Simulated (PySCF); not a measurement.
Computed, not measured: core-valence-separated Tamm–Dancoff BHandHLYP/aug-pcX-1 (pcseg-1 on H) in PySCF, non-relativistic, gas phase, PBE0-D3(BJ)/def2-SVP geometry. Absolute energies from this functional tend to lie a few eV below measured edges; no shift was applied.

Main lines of an unknown, eV (oscillator strength): C K: 282.2 (0.058), 282.3 (0.054), 282.7 (0.066), 282.7 (0.052), 283.6 (0.059); N K: 396.1 (0.059). Listed: the first five lines at most of each edge with a tenth or more of its strongest line's intensity; roots within 0.03 eV on the same or equivalent atoms are summed. Only the lowest roots were sought, and the top ones are left out.

Question: Which candidate gives them?
A. `C#C/C=C/CN`
B. `C=CC(=C)N=C`
C. `C=N[C@H]1CC1=C`
D. `C=C[C@H](C#N)C`

Answer: B. 

- `C=CC(=C)N=C`: C K: 282.2 (0.058), 282.3 (0.054), 282.7 (0.066), 282.7 (0.052), 283.6 (0.059); N K: 396.1 (0.059). First C line listed at 282.2 eV, hole on the terminal =CH2 carbon (1s→π*); first N line listed at 396.1 eV, hole on the imine nitrogen.
- `C#C/C=C/CN`: C K: 282.3 (0.063), 283.0 (0.043), 283.1 (0.060), 283.4 (0.038), 283.7 (0.095); N K: 399.2 (0.010), 399.9 (0.018), 400.3 (0.033), 401.5 (0.007), 401.9 (0.007). First C line listed at 282.3 eV, hole on the alkene CH carbon (1s→π*); first N line listed at 399.2 eV, hole on the primary amine nitrogen.
- `C=N[C@H]1CC1=C`: C K: 282.7 (0.057), 282.8 (0.064), 282.9 (0.061), 285.3 (0.007), 285.8 (0.007); N K: 396.2 (0.063), 400.9 (0.007). First C line listed at 282.7 eV, hole on the terminal =CH2 carbon (1s→π*); first N line listed at 396.2 eV, hole on the imine nitrogen.
- `C=C[C@@H](C)C#N`: C K: 282.5 (0.059), 282.8 (0.063), 284.0 (0.063), 284.1 (0.065), 285.9 (0.010); N K: 397.3 (0.063), 397.4 (0.063). First C line listed at 282.5 eV, hole on the terminal =CH2 carbon (1s→π*); first N line listed at 397.3 eV, hole on the nitrile nitrogen (1s→π*).

One conformer each; other structures than these candidates weren't tested.

Shape of the structure used: `[CH2:1]=[CH:2][C:3](=[CH2:4])[N:5]=[CH2:6]`: C1–C2–C3–C4 -176°, C2–C3–N5–C6 130°.

Timing: 4 timed runs behind this (inputs of 13 atoms) took 11 to 47 s of wall time each, on one thread of AMD EPYC 9R14 (where recorded). Some hosts were shared with other jobs.
